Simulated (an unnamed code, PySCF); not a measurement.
Gas-phase enthalpy of formation at 298 K, by the atomisation route, of O=BCl (SMILES; BOCl). Structures are relaxed separately at B3LYP-D3(BJ)/def2-TZVP in the unnamed code. Cores are frozen in the correlated levels unless marked. UHF or UKS for open shells. Spin-orbit coupling is left out. Non-relativistic. CBS marks a two-point X^-3 extrapolation of the correlation energy; Hartree-Fock from the larger set. Thermal terms are rigid-rotor harmonic-oscillator values from B3LYP-D3(BJ) frequencies (PySCF) at 298.15 K and 1 atm. 1 Eh = 627.5095 kcal/mol.

| species | count | E, CCSD(T)/CBS(aug-cc-pV(T+d)Z,aug-cc-pV(Q+d)Z) (unnamed code) (Eh) | E, PBE/def2-TZVPD (unnamed code) (Eh) | measured ΔHf at 0 K (kcal/mol) | H(298) - H(0) of the element (kcal/mol) |
|---|---|---|---|---|---|
| O=BCl | 1 | -559.81557 | -560.10657 | - | - |
| B atom | 1 | -24.60218 | -24.61015 | 136.20 | 0.29 |
| Cl atom | 1 | -459.70675 | -459.95933 | 28.59 | 1.10 |
| O atom | 1 | -75.00379 | -75.01069 | 58.99 | 1.04 |

Molecule: zero-point energy 5.06, H(298) - H(0) 2.52 kcal/mol. The route leaves out scalar relativity and anharmonic zero-point terms, the atoms' spin-orbit terms, and in the frozen-core level the core correlation. Atomic data: G2/97 table in ASE, which holds older values for B and Si.

### Question
Work out De, D0 and ΔHf at 0 and 298 K at both levels, and their differences from the tabulated value of -75.0 kcal/mol at 298 K (CRC Handbook).

### Answer

The atoms' values sum to 223.78 (0 K) and 2.43 (thermal), in kcal/mol.
- CCSD(T)/CBS(aug-cc-pV(T+d)Z,aug-cc-pV(Q+d)Z): De = 315.54; D0 = 315.54 - 5.06 = 310.48; ΔHf(0 K) = 223.78 - 310.48 = -86.70; ΔHf(298 K) = -86.70 + 2.52 - 2.43 = -86.61; difference from the tabulated value -11.6.
- PBE/def2-TZVPD: De = 330.32; D0 = 330.32 - 5.06 = 325.26; ΔHf(0 K) = 223.78 - 325.26 = -101.48; ΔHf(298 K) = -101.48 + 2.52 - 2.43 = -101.39; difference from the tabulated value -26.4.
Tabulated: -75.0 kcal/mol (CRC Handbook, as given in the package chemicals). This older value is doubtful: the terms left out of the route are far too small to explain a difference of 11.6 kcal/mol at CCSD(T)/CBS for a small closed-shell molecule. So the differences shouldn't be read as the methods' errors.
